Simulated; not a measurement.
## Interaction energy ladder

The pair of CH4 (SMILES C, atoms 1–5) and CH2O2 (SMILES OC=O, atoms 6–10), both closed shells, in one local arrangement (a lower one may exist), relaxed at PBE0-D4/def2-TZVP:

```
10
angstrom
C -0.1892 -0.1610 -1.7841
H -0.3553 0.0734 -2.8349
H -0.2745 0.7536 -1.1959
H 0.8101 -0.5862 -1.6756
H -0.9416 -0.8851 -1.4665
O 0.2957 -0.7594 1.5067
C 0.1930 0.4209 2.1174
O -0.0418 1.4611 1.5773
H 0.1466 -0.6149 0.5583
H 0.3569 0.2977 3.1975
```

Basis: def2-TZVPPD, with def2-QZVPPD for the basis limit; cores frozen in the correlated methods. B3LYP uses VWN-RPA correlation. Extrapolation: Hartree–Fock as exp(−7.88 √X), correlation as X^−2.97. Interaction energies count from these two fragments, frozen as in the pair, with the counterpoise correction; negative means bound.

Question: What is the interaction energy by CCSD(T) at an estimated basis limit (MP2 extrapolated from triple and quadruple zeta, plus CCSD(T) − MP2 in triple zeta)? (Judge from chemistry; the value comes from the calculation.)

Answer: The calculation gives: -7.4 kJ/mol. Hartree–Fock alone gives 0.7 kJ/mol at the basis limit, so without correlation the pair would not bind at this distance. It counts from the two fragments frozen as in the pair.

The same quantity by other methods in triple zeta, and each one's difference from that estimate:
```csv
method,E_int (kJ/mol),difference
PBE-D4,-8.2,-0.8
revPBE-D4,-6.0,1.4
BLYP-D4,-5.6,1.8
r2SCAN-D4,-8.2,-0.8
B97M-V,-7.4,0.0
PBE0-D4,-7.9,-0.5
B3LYP-D4,-6.6,0.8
HSE06-D4,-7.9,-0.5
wB97X-V,-7.3,0.1
wB97M-V,-7.1,0.3
B2PLYP,-3.8,3.6
HF,0.7,8.1
MP2,-6.2,1.2
CCSD,-5.2,2.2
CCSD(T),-6.4,1.0
```
Differences are method less estimate.

Question: Which atoms make the shortest contact between the fragments?

Answer: H3 and H9, 2.26 Å apart.

Basis-set superposition shift (counterpoise-corrected less uncorrected): CCSD(T) 1.7; MP2 1.6; HF 0.1; PBE0-D4 0.2; wB97M-V 0.2 kJ/mol.

T1 diagnostic: at most 0.017.

For scale, one of the runs: CCSD(T)/def2-TZVPPD, 256 basis functions, launched by `dft run in.yaml --threads 4 --pin off --events-out ev --progress --plain --max-ram 9574MiB`. Time: 83 s of wall clock on 4 CPU threads of an Intel Xeon Platinum 8375C; the host was shared. Peak host memory: 6.1 GiB.
